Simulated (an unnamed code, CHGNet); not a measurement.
For CdGa2Te4 (I-4, No. 82), the machine-learned potential CHGNet 0.3.0 (trained on PBE and PBE+U data) gives:

* **lattice parameter a**: 6.293 Å
* **c axis length**: 12.064 Å

Q: What does PBEsol (unnamed code, plane waves, PAW) give for the same quantities?

A: 
- lattice constant a: 6.105 Å (drops by 3.0 %)
- lattice parameter c: 11.784 Å (falls by 2.3 %)

Changes are worked out from the printed values.

Unless a cell is named, each level is at its own relaxed cell (CHGNet 0.3.0 34.12, PBEsol 31.37 Å³/atom).

The unnamed code's density-functional and Hartree–Fock values are scalar-relativistic unless marked +SOC, with PAW data made under PBE.
